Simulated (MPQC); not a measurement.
# HF/6-31G(d) (spherical functions) run of PH3S (phosphinothious acid)

What is the vertical ionisation energy of PH3S (phosphinothious acid) at HF/6-31G* (spherical functions)? 

The calculation is run with MPQC 2.3.1.

3 further runs of the same task are left out: 1 that didn't finish, 2 set aside as unsound or not needed.

## Step 1: The structure to begin with

The species is PH3S (5 atoms), meant as a singlet with charge 0. As SMILES, `PS`. The coordinates come from a GFN2-xTB relaxation. This is one conformer, not always the lowest.

Bond lengths: P1–S2 2.089 Å, P1–H3 1.396 Å, P1–H4 1.396 Å, S2–H5 1.331 Å. Angles: P1–S2–H5 95.2°, S2–P1–H3 95.9°, S2–P1–H4 95.9°, H3–P1–H4 92.0°.

## Step 2: Energy and forces at HF/6-31G(d) (spherical functions)

job.in reads:

```
% emacs should use -*- KeyVal -*- mode
molecule<Molecule>: (
  symmetry = auto
  unit = angstrom
  { atoms geometry } = {
    P  [ -0.491890      -0.474610       0.436120 ]
    S  [ 0.767680       0.938370      -0.446980 ]
    H  [ 0.270100      -1.588430       0.080650 ]
    H  [ -1.328280      -0.633800      -0.670440 ]
    H  [ 0.782390       1.758470       0.600650 ]
  }
)
basis<GaussianBasisSet>: (
  name = "6-31G*"
  molecule = $:molecule
  basisdir = "."
  puream = yes
)
mpqc: (
  checkpoint = no
  savestate = no
  restart = no
  do_energy = yes
  do_gradient = yes
  optimize = no
  mole<CLHF>: (
    molecule = $:molecule
    basis = $:basis
    total_charge = 0
    memory = 1000000000
    print_evals = yes
    print_npa = yes
    maxiter = 60
    guess_wavefunction<CLHF>: (
      molecule = $:molecule
      total_charge = 0
      memory = 1000000000
      value_accuracy = 1e-3
      basis<GaussianBasisSet>: (
        name = "STO-3G"
        molecule = $:molecule
      )
    )
  )
)
```

The basis set 6-31G* is read from a file made from the Basis Set Exchange's data (not shown).

Command:

```
mpqc job.in > job.out
```

Standard output:

```text
MPQC: Massively Parallel Quantum Chemistry
[...]
      CLSCF::init: total charge = 0
[...]
      nbasis = 21
[...]
      iter     1 energy = -731.4074518817 delta = 5.44277e-01
[...]
  LUMO is    18   A =   0.120464
  total scf energy = -739.9685551305
[...]
Value of the MolecularEnergy: -739.9685551305
  Gradient of the MolecularEnergy:
      1    0.0050921943
      2    0.0118602392
      3    0.0046158487
      4   -0.0082696470
      5   -0.0154763971
      6   -0.0021191875
      7   -0.0007814855
      8    0.0045670951
      9   -0.0049452975
     10    0.0063411653
     11   -0.0000387168
     12   -0.0016531125
[...]
      symmetry = c1
[...]
```

Wall time 2.4 s (1 thread of Arm Neoverse V1, shared host).

## Step 3: The doublet cation at the same level

input.in reads:

```
molecule<Molecule>: (
  symmetry = auto
  unit = angstrom
  { atoms geometry } = {
    P  [ -0.491890    -0.474610     0.436120 ]
    S  [ 0.767680     0.938370    -0.446980 ]
    H  [ 0.270100    -1.588430     0.080650 ]
    H  [ -1.328280    -0.633800    -0.670440 ]
    H  [ 0.782390     1.758470     0.600650 ]
  }
)
basis<GaussianBasisSet>: (
  name = "6-31G*"
  molecule = $:molecule
  basisdir = "."
  puream = yes
)
mpqc: (
  checkpoint = no
  savestate = no
  restart = no
  do_energy = yes
  do_gradient = yes
  optimize = no
  mole<UHF>: (
    molecule = $:molecule
    basis = $:basis
    total_charge = 1
    multiplicity = 2
    memory = 1000000000
    print_evals = yes
    print_npa = yes
    maxiter = 60
    guess_wavefunction<UHF>: (
      molecule = $:molecule
      total_charge = 1
      multiplicity = 2
      memory = 1000000000
      value_accuracy = 1e-3
      basis<GaussianBasisSet>: (
        name = "STO-3G"
        molecule = $:molecule
      )
    )
  )
)
```

The basis set 6-31G* is read from a file made from the Basis Set Exchange's data (not shown).

Command:

```
mpqc input.in > input.out
```

Standard output:

```text
MPQC: Massively Parallel Quantum Chemistry
[...]
      USCF::init: total charge = 1
[...]
      iter     1 energy = -731.0105366050 delta = 5.25497e-01
[...]
  <S^2>      = 0.768089
  total scf energy = -739.6250812682
[...]
Value of the MolecularEnergy: -739.6250812682
  Gradient of the MolecularEnergy:
      1   -0.0226390823
      2    0.0135750671
      3    0.0663597561
      4    0.0039222785
      5   -0.0151427427
      6   -0.0262600313
      7    0.0040822893
      8    0.0101701943
      9   -0.0275209336
     10    0.0223484405
     11   -0.0011832345
     12   -0.0185543202
[...]
      symmetry = c1
[...]
      nbasis = 42
[...]
    nalpha = 17
    nbeta = 16
[...]
```

It took 5.7 s on 1 thread of Arm Neoverse V1, shared host; peak memory 0.13 GiB.

## Step 4: Outcome

At HF/6-31G* (spherical functions):

| quantity | value |
| --- | --- |
| singlet PH3S: total energy | -739.96856 Eh |
| singlet PH3S: HOMO energy | -10.29 eV |
| singlet PH3S: LUMO energy | 3.28 eV |
| singlet PH3S: HOMO–LUMO gap | 13.57 eV |
| singlet PH3S: largest force on an atom | 0.909 eV/Å |
| doublet cation: total energy | -739.62508 Eh |
| doublet cation: ⟨S²⟩ | 0.768 |
| doublet cation: largest force on an atom | 3.672 eV/Å |
| vertical ionisation energy (to the doublet cation) | 9.346 eV |

What this shows: Removing an electron at fixed nuclei costs 9.35 eV (216 kcal/mol). The largest force (singlet PH3S) is 0.91 eV/Å: the shape isn't a stationary point for this species at this level. −ε(HOMO) before ionisation, 10.29 eV, is 0.94 eV above this ionisation energy.
